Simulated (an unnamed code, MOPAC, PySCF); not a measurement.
Pair of molecules: NH3 (SMILES N) (first 4 atoms) with C2H4 (SMILES C=C); geometry from B3LYP-D3(BJ)/def2-TZVP, rigid monomers moved along the line of their centres of mass till N1···H10 is 4.49 Å.
(charge 0, multiplicity 1):
```tsv
atom	x (Å)	y (Å)	z (Å)
N	0.1230	-0.0871	-0.1661
H	0.3289	0.7078	-0.7604
H	0.7236	-0.8490	-0.4598
H	-0.8335	-0.3655	-0.3544
C	-0.5119	-0.2301	6.1407
C	0.2823	0.5033	5.3733
H	-1.2028	-0.9494	5.7160
H	-0.5076	-0.1455	7.2213
H	0.9706	1.2204	5.8072
H	0.2754	0.4150	4.2920
```

Interaction energies are E(AB) − E(A) − E(B) at the monomers' geometry in the complex; basis-set methods are counterpoise corrected. Rows marked so take none.

Cores are frozen in the correlated methods. CBS: X⁻³ extrapolation of the correlation energy, Hartree–Fock from the larger set. Rows in 3-21G, 6-311+G**, 6-31G*, STO-3G carry no dispersion term and start afresh at each structure (6-31G* with six Cartesian d functions). MP2/6-31G* freezes PySCF's default core. The state that AM1, PM6 reach isn't checked.

Codes used: the unnamed code with Gaussian orbitals; MOPAC for AM1, PM6 (differences of heats of formation); PySCF for 3-21G rows, 6-311+G** rows, 6-31G* rows, STO-3G rows, the dispersion terms. Each number belongs to the level named beside it.

Other levels give for the interaction energy: PBE/def2-TZVPPD -0.23; B3LYP/def2-TZVPPD -0.16; B3LYP-D3(BJ)/def2-TZVPPD -0.23; wB97M-V/def2-TZVPPD -0.27; MP2/CBS(aug-cc-pVDZ, aug-cc-pVTZ) + ΔCCSD(T)/aug-cc-pVDZ -0.26 kcal/mol.

**Question.** What do these common cheap choices give for the same quantity: AM1, PM6, HF/STO-3G (no counterpoise), HF/3-21G (no counterpoise), B3LYP/3-21G (no counterpoise), B3LYP/6-311+G** (no counterpoise), MP2/6-31G*, MP2/6-31G* (no counterpoise)?

**Answer.** AM1 -0.08; PM6 -0.13; HF/STO-3G (no counterpoise) -0.10; HF/3-21G (no counterpoise) -0.24; B3LYP/3-21G (no counterpoise) -0.22; B3LYP/6-311+G** (no counterpoise) -0.21; MP2/6-31G* -0.23; MP2/6-31G* (no counterpoise) -0.26 kcal/mol. They span -0.26 to -0.08 kcal/mol.
